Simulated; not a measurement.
**Loss of NH3: C4H7NO → C4H4O + NH3**

Species: C4H7NO (2-methyloxazoline) `CC1=NCCO1`, singlet; C4H4O `C#COC=C`, singlet; NH3 (ammonia) `N`, singlet. 

Shapes, held fixed at every level: PBE0-D4/def2-TZVP. Flexible molecules stand in one conformer, not always the lowest. Programs: an electronic-structure code. The zero-point and thermal change to 298 K, harmonic and unscaled (PBE0-D4/def2-TZVP), is -17.3 kJ/mol.

| level | kind | ΔH(298 K) (kJ/mol) | less CCSD(T)/CBS estimate | core time (sum over the molecules) |
| --- | --- | --- | --- | --- |
| PBE-D4/def2-TZVPP | GGA | +304.6 | +15.1 | 18 s |
| r2SCAN-D4/def2-TZVPP | meta-GGA | +310.0 | +20.5 | 35 s |
| BHLYP-D4/def2-TZVPP | global hybrid | +300.3 | +10.8 | 21 s |
| wB97X-V/def2-TZVPP | range-separated hybrid | +322.3 | +32.8 | 54 s |
| B2PLYP/def2-TZVPP | double hybrid | +277.5 | -12.0 | 41 s |
| CCSD(T)/def2-TZVPP | coupled cluster or CI | +294.9 | +5.4 | 24 min |
| CCSD(T)/CBS estimate | coupled cluster or CI | +289.5 | 0.0 | 27 min |

The highest level, CCSD(T)/CBS estimate, gives ΔH(298 K) = +289.5 kJ/mol; the levels span +277.5 to +322.3. The column of differences is taken from that level and isn't an error. No measured value is set beside it here. The CBS estimate extrapolates MP2 from def2-TZVPP and def2-QZVPP and adds CCSD(T) − MP2 in the triple-zeta set, cores frozen. Core time is wall time times threads, on shared x86 and Arm servers, and rough.

Cost: 21 of the runs behind this (inputs of 4 to 13 atoms) needed 0.74 s to 5 min of wall time each (median 5.5 s), on 2 to 4 threads of AMD EPYC 7R13 or Arm Neoverse V1 (where recorded). For example: PBE-D4/def2-TZVPP single point (3 runs), 1.1 to 2.9 s each; PBE0-D4/def2-TZVP vibrational analysis (3 runs), 7.5 s to 3.5 min each. This isn't a like-for-like benchmark. Some hosts were shared, so the times are rough. The program was a development build.
